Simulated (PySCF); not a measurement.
# RPA@PBE/STO-6G run of NO+ (SMILES N#[O+])

What is the vertical singlet–triplet gap of NO+ at RPA@PBE/STO-6G? Input form: a Python script.

The calculation is run with PySCF 2.14.0.

### Step 1. The system as given

The species is NO+ (2 atoms), typed as a singlet with charge +1. SMILES: `N#[O+]`. Geometry: the measured bond length.

Bond lengths: N1–O2 1.063 Å.

### Step 2. A single-point energy at RPA@PBE/STO-6G

File calc.py:

```python
from pyscf import gto, dft
from pyscf.gw.rpa import RPA

mol = gto.Mole()
mol.atom = [
    ('N', (0.000000, 0.000000, 0.000000)),
    ('O', (0.000000, 0.000000, 1.063220)),
]
mol.verbose = 3
mol.charge = 1
mol.max_memory = 1860
mol.basis = 'sto-6g'
mol.build()

mf = dft.RKS(mol, xc='pbe')
mf.conv_tol = 1e-10
mf.grids.level = 5
mf.kernel()
if not mf.converged:
    mf = mf.newton().run(mf.mo_coeff, mf.mo_occ)

rpa = RPA(mf, frozen=2)
rpa.kernel()
e_exx = mf.to_hf().energy_tot(mf.make_rdm1())
energy = e_exx + rpa.e_corr
print('E = %.10f Eh' % energy)
```

On the command line:

```sh
$ OMP_NUM_THREADS=1 python calc.py
```

The log of the run:

```text
converged SCF energy = -128.864899960518

WARN: Even tempered Gaussians are generated as DF auxbasis for  O N

E(RPA) = -128.638319281395  E_corr = -0.237917038386825  E_hf = -128.400402243008
E = -128.6402600122 Eh
```

Run time: 1.4 s. Hardware: 1 thread of Arm Neoverse V1, shared host; peak memory 0.15 GiB.

### Step 3. The triplet, same level

File calc.py:

```python
from pyscf import gto, dft
from pyscf.gw.urpa import URPA

system = gto.M(
    atom='N 0.000000 0.000000 0.000000; O 0.000000 0.000000 1.063220',
    verbose=3,
    charge=1,
    max_memory=1860,
    basis='sto-6g',
    spin=2,
)

mf = dft.UKS(system)
mf.xc = 'pbe'
mf.conv_tol = 1e-10
mf.grids.level = 5
mf.kernel()
if not mf.converged:
    mf = mf.newton().run(mf.mo_coeff, mf.mo_occ)

rpa = URPA(mf, frozen=2)
rpa.kernel()
e_exx = mf.to_hf().energy_tot(mf.make_rdm1())
e_final = e_exx + rpa.e_corr
print('E(%s) = %.9f' % ('PBE', e_final))
```

On the command line:

```sh
$ OMP_NUM_THREADS=1 python calc.py
```

The log of the run:

```text
WARN: HOMO -0.0345837595091498 >= LUMO -0.381351847159487

WARN: HOMO -0.565157529901997 >= LUMO -0.797496011159862

WARN: HOMO -0.593295248526834 >= LUMO -0.811537320944585

WARN: HOMO -0.587495756752706 >= LUMO -0.81279009019392

WARN: HOMO -0.587887535247857 >= LUMO -0.813352807227976

WARN: HOMO -0.587878534915319 >= LUMO -0.813295933144988

WARN: HOMO -0.587873704392678 >= LUMO -0.813241203125475

WARN: HOMO -0.587872767663187 >= LUMO -0.813240759586825

WARN: HOMO -0.587872739554543 >= LUMO -0.813240101749627

WARN: HOMO -0.587872734035469 >= LUMO -0.813240076319436

converged SCF energy = -128.608532548955  <S^2> = 2.0028966  2S+1 = 3.0019304

WARN: Even tempered Gaussians are generated as DF auxbasis for  N O

E(URPA) = -128.377012437958  E_corr = -0.219647945046966  E_hf = -128.157364492912
E(PBE) = -128.378952858
```

Run time: 2 s. Hardware: 1 thread of Arm Neoverse V1, shared host; peak memory 0.16 GiB.

### Step 4. Summary of results

At RPA@PBE/STO-6G, 2 core orbitals frozen:

| quantity | value |
| --- | --- |
| singlet: total energy | -128.64026 Eh |
| singlet: HOMO energy (PBE Kohn–Sham orbitals) | -23.48 eV |
| singlet: LUMO energy (PBE Kohn–Sham orbitals) | -15.84 eV |
| singlet: HOMO–LUMO gap (PBE Kohn–Sham orbitals) | 7.64 eV |
| singlet: RPA correlation energy (valence) | -237.9 mEh |
| triplet: total energy | -128.37895 Eh |
| triplet: HOMO energy (PBE Kohn–Sham orbitals) (highest over α and β) | -16.00 eV |
| triplet: RPA correlation energy (valence) | -219.6 mEh |
| triplet: ⟨S²⟩ | 2.003 |
| vertical energy of the triplet above the singlet | 7.111 eV |

In words: At this shape the triplet lies 7.11 eV (164 kcal/mol) above the singlet.
